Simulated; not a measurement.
Input (r2SCAN0/def2-TZVPD):

Input:
```yaml
crystal:
  periodic: [false, false, false]
  atoms:
    - {symbol: C, position_ang: [1.37760322, 0.01843291, 0.01132496]}
    - {symbol: C, position_ang: [0.10270912, 0.44661529, -0.00225393]}
    - {symbol: H, position_ang: [2.05690146, 0.90275969, 0.01081884]}
    - {symbol: H, position_ang: [-0.21628020, 1.51104003, -0.01231293]}
    - {symbol: C, position_ang: [-1.08779556, -0.49380738, -0.00560757]}
    - {symbol: H, position_ang: [-0.72120087, -1.52504187, 0.00461626]}
    - {symbol: H, position_ang: [-1.74458285, -0.35197269, 0.86878207]}
    - {symbol: H, position_ang: [-1.72993823, -0.36423013, -0.89268502]}
basis:
  gaussian:
    orbitals: def2-TZVPD
hamiltonian:
  xc: {name: r2SCAN0}
total_charge: -1
output: {forces: true}
```

Output:

```
WARN dft: RAYON_NUM_THREADS=4 ignored (pool sized by the plan → 4); use --threads N
Functional definition: r2SCAN0
integrals: 0.04 GiB planned
777 factors; their error is unknown
mean field: 0.59 GiB planned
mean field evaluation 1: about -3185.5341 eV, gradient 3.5e1 eV
mean field evaluation 2: about -3175.7319 eV, gradient 6.1e1 eV
mean field evaluation 4: about -3188.8967 eV, gradient 4.9e0 eV
mean field evaluation 8: about -3188.9626 eV, gradient 1.6e-1 eV
mean field evaluation 16: about -3188.9499 eV, gradient 1.1e-4 eV
mean field -3188.94993548 eV, -117.1917485811 hartree, gradient 2.4e-5 eV, S^2 0.000000; 0 other end points of the search recorded, 0 dependent functions left out
the calculation of the forces begins
reference -3188.94994813 eV, -117.1917490460 hartree; 12, 12 occupied and 144, 144 virtual orbitals, 777 factors
Total energy: -3188.94994813 eV, -117.1917490460 hartree
Atom 0 at     1.377603     0.018433     0.011325 Å, force    -0.201535     0.286619    -0.003670 eV/Å
Atom 1 at     0.102709     0.446615    -0.002254 Å, force     0.018783    -0.187500     0.001461 eV/Å
Atom 2 at     2.056901     0.902760     0.010819 Å, force    -0.129336    -0.143743    -0.000075 eV/Å
Atom 3 at    -0.216280     1.511040    -0.012313 Å, force     0.089875    -0.112483     0.001530 eV/Å
Atom 4 at    -1.087796    -0.493807    -0.005608 Å, force     0.062695     0.043875     0.000216 eV/Å
Atom 5 at    -0.721201    -1.525042     0.004616 Å, force    -0.045570     0.126961    -0.001262 eV/Å
Atom 6 at    -1.744583    -0.351973     0.868782 Å, force     0.103503    -0.007667    -0.114439 eV/Å
Atom 7 at    -1.729938    -0.364230    -0.892685 Å, force     0.101586    -0.006062     0.116239 eV/Å
Dipole moment:    -0.960131     0.252033    -0.009736 e Å
```
